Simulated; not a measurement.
Input (PBE-QIDH/def2-TZVPD):

Input:
```yaml
crystal:
  periodic: [false, false, false]
  atoms:
    - {symbol: C, position_ang: [1.32387517, -0.33985083, 0.00171701]}
    - {symbol: C, position_ang: [0.13350059, 0.54571857, -0.00149199]}
    - {symbol: N, position_ang: [-1.30429584, -0.04547649, -0.00059978]}
    - {symbol: H, position_ang: [1.36721107, -0.97230732, 0.90415822]}
    - {symbol: H, position_ang: [1.36821965, -0.97747849, -0.89702872]}
    - {symbol: H, position_ang: [0.12900011, 1.20414918, -0.88342468]}
    - {symbol: H, position_ang: [0.12801455, 1.20920228, 0.87663992]}
    - {symbol: H, position_ang: [-1.30375831, -0.68794311, 0.79374403]}
    - {symbol: H, position_ang: [-1.30287079, -0.69249357, -0.79124042]}
basis:
  gaussian:
    orbitals: def2-TZVPD
hamiltonian:
  xc: {name: PBE-QIDH}
total_charge: -1
magnetization: {spin_polarized: false}
correlation: {electrons: outside_noble_gas}
```

Output:

```
Functional definition: PBE-QIDH
integrals: 0.19 GiB planned
1169 factors; integrals over basis functions are off by at most 8.5e-4 eV
mean field: 0.74 GiB planned
mean field evaluation 1: about -3648.0418 eV, gradient 2.9e1 eV
mean field evaluation 2: about -3648.0428 eV, gradient 2.9e1 eV
mean field evaluation 4: about -3650.2371 eV, gradient 3.2e0 eV
mean field evaluation 8: about -3650.2724 eV, gradient 8.9e-2 eV
mean field evaluation 16: about -3650.2725 eV, gradient 8.2e-5 eV
mean field -3650.27249635 eV, -134.1450399973 hartree, gradient 4.4e-6 eV, S^2 0.000000; 0 other end points of the search recorded, 0 dependent functions left out
3 core orbitals not correlated
reference -3650.27250992 eV, -134.1450404960 hartree; 10, 10 occupied and 152, 152 virtual orbitals, 1169 factors
second order -17.99374713 eV of doubles, -0.00000000 eV of singles
Total energy: -3656.27042563 eV, -134.3654598329 hartree
```
